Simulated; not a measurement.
Input file:

```yaml
crystal:
  periodic: [false, false, false]
  atoms:
    - {symbol: Si, position_ang: [0.000000, 0.000000, 0.000000]}
    - {symbol: Ga, position_ang: [0.000000, 0.000000, 2.402100]}
basis:
  gaussian: {orbitals: cc-pVDZ, fitting: {mean_field: def2-universal-jkfit}}
total_charge: 1
magnetization: {spin_polarized: false, initial_magnetization: 2}
hamiltonian: {xc: {name: PBE}}
correlation: {method: ccsdt_q_b, electrons: outside_noble_gas}
```

```sh
$ dft run in.yaml --threads 1 --pin off --events-out ev --progress --plain --max-ram 2393MiB
```

Output:

```
394 factors; integrals over basis functions are off by at most 5.7e-2 eV
mean field evaluation 1: about -60229.9912 eV, gradient 2.1e1 eV
mean field evaluation 2: about -60229.9905 eV, gradient 2.1e1 eV
mean field evaluation 4: about -60232.2722 eV, gradient 6.9e0 eV
mean field evaluation 8: about -60232.5907 eV, gradient 4.8e0 eV
mean field evaluation 16: about -60232.7560 eV, gradient 2.8e-4 eV
mean field evaluation 32: about -60232.7560 eV, gradient 3.7e-3 eV
mean field evaluation 64: about -60232.7425 eV, gradient 8.6e-1 eV
mean field evaluation 96: about -60231.7100 eV, gradient 1.1e1 eV
mean field -60232.75941632 eV, -2213.5130813191 hartree, gradient 1.7e-6 eV, S^2 2.000000; 11 other end points of the search recorded, 0 dependent functions left out
mean field evaluation 128: about -60186.8755 eV, gradient 2.7e-1 eV
mean field evaluation 160: about -60186.6532 eV, gradient 3.9e0 eV
...
cycle  26  -3.69146469 eV  change    3.6e-4 eV  update   1.7e-4
cycle  27  -3.69165936 eV  change   -1.9e-4 eV  update   5.6e-5
cycle  28  -3.69168210 eV  change   -2.3e-5 eV  update   7.6e-5
cycle  29  -3.69152026 eV  change    1.6e-4 eV  update   1.0e-4
cycle  30  -3.69152380 eV  change   -3.5e-6 eV  update   9.1e-6
cycle  31  -3.69150933 eV  change    1.4e-5 eV  update   8.8e-6
cycle  32  -3.69150489 eV  change    4.4e-6 eV  update   1.1e-6
cycle  33  -3.69150735 eV  change   -2.5e-6 eV  update   1.8e-6
cycle  34  -3.69150821 eV  change   -8.6e-7 eV  update   5.4e-7
cycle  35  -3.69150850 eV  change   -2.9e-7 eV  update   1.6e-7
perturbative correction -0.01447994 eV, -0.0005321281 hartree
Total energy: -60189.84725221 eV, -2211.9360883749 hartree
```

Ran on 1 thread of Arm Neoverse V2, shared host: 17 s wall, 0.14 GiB peak host memory.
